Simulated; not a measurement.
Species: SiPH4, net charge 0, doublet state. SMILES: [SiH3][PH]
Structure (B3LYP-D3(BJ)/def2-TZVP minimum search):
```xyz
6

Si    -1.0291     0.0960     0.1960
P      1.1626    -0.1750    -0.2869
H     -1.8251    -0.8330    -0.6382
H     -1.4580     1.4879    -0.0877
H     -1.2885    -0.1975     1.6273
H      1.5394     0.8235     0.6571
```
Charge 0, spin multiplicity 2.

Wanted: enthalpy of formation at 298 K, in kcal/mol. Terms: non-relativistic; dispersion terms only where a functional's name holds one; spin-orbit terms left out; valence correlation only; UHF or UKS for open shells. CBS marks a two-point X^-3 extrapolation of the correlation energy; Hartree-Fock from the larger set. [CCSD(T)-MP2]/basis is that difference in the basis named. Ab initio and DFT rows: single points at B3LYP-D3(BJ) geometries, with unscaled harmonic terms from B3LYP/6-31G* at its own minima, enthalpies of formation by atomisation with measured atoms.

```
species             coefficient  E at HF/3-21G, Eh  E at PBE0/def2-TZVPD, Eh  H(298 K) - E, kcal/mol
------------------  -----------  --------------------------  ---------------------------------  ----------------------
[SiH3][PH] (SiPH4)           +1                  -628.67667                         -632.97095                   23.76
H atom                       -4                    -0.49620                           -0.50104                       -
P atom                       -1                  -339.00008                         -341.13519                       -
Si atom                      -1                  -287.34443                         -289.24952                       -
```

The atoms take no thermal term, since their enthalpies of formation at 0 K are used: the result is the sum of coefficient times E, plus the molecule's thermal term, plus number times (enthalpy of formation minus H(298) - H(0)) over the atoms. Measured values of the atoms (G2/97 table in ASE), kcal/mol:

| atom | number | enthalpy of formation of the gas at 0 K | H(298) - H(0) of the element's standard state |
|---|---|---|---|
| H | 4 | 51.63 | 1.01 |
| P | 1 | 75.42 | 1.28 |
| Si | 1 | 106.60 | 0.76 |

Coupled cluster is a level with limits of its own, used here on species with T1 under 0.025 (0.045 for open shells) and stable references: RI-MP2/CBS(aug-cc-pV(T+d)Z,aug-cc-pV(Q+d)Z)+[CCSD(T)-MP2]/aug-cc-pV(T+d)Z. Value to compare with, RI-MP2/CBS(aug-cc-pV(T+d)Z,aug-cc-pV(Q+d)Z)+[CCSD(T)-MP2]/aug-cc-pV(T+d)Z: 35.0 kcal/mol. 1 Eh = 627.5095 kcal/mol.

Compute it at each level from the table, and compare with RI-MP2/CBS(aug-cc-pV(T+d)Z,aug-cc-pV(Q+d)Z)+[CCSD(T)-MP2]/aug-cc-pV(T+d)Z.


- HF/3-21G: the sum of coefficient times E is -0.34736 Eh, or -217.97 kcal/mol; the thermal terms add 23.76; the atoms' measured terms add 382.46. Result: 188.2 kcal/mol. Its difference against RI-MP2/CBS(aug-cc-pV(T+d)Z,aug-cc-pV(Q+d)Z)+[CCSD(T)-MP2]/aug-cc-pV(T+d)Z is 153.2 kcal/mol.
- PBE0/def2-TZVPD: the sum of coefficient times E is -0.58208 Eh, or -365.26 kcal/mol; the thermal terms add 23.76; the atoms' measured terms add 382.46. Result: 41.0 kcal/mol. Its difference against RI-MP2/CBS(aug-cc-pV(T+d)Z,aug-cc-pV(Q+d)Z)+[CCSD(T)-MP2]/aug-cc-pV(T+d)Z is 6.0 kcal/mol.
